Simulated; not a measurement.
Input file:

```yaml
crystal:
  periodic: [false, false, false]
  atoms:
    - {symbol: Al, position_ang: [0.000000, 0.000000, 0.000000]}
    - {symbol: Ga, position_ang: [0.000000, 0.000000, 3.018500]}
basis:
  gaussian: {orbitals: cc-pVDZ}
total_charge: 1
magnetization: {spin_polarized: false, initial_magnetization: 1}
correlation: {method: fic_mrcisd_q, electrons: valence, active_space: {window: {electrons: 3, orbitals: 3}, states: [{multiplicity: 2, weights: [1, 1]}], root: 2}}
scf: {omitted_lower_state_checks: [cluster_reference]}
```

```sh
$ dft run in.yaml --threads 1 --pin off --events-out ev --progress --plain --max-ram 2393MiB
```

Question: One thing in this input was set wrong on purpose, beside settings that are merely unusual. What is the gravest fault, and what does the program do?

Answer: Root beyond the states. How the run ends: refused.
```
Error: the active space averages no state 2, counted from zero
```

The calculation behind this (2 atoms in its input) lasted 0.03 s of wall time on one thread of Intel Xeon Platinum 8488C. The host was shared, and the program was a development build.
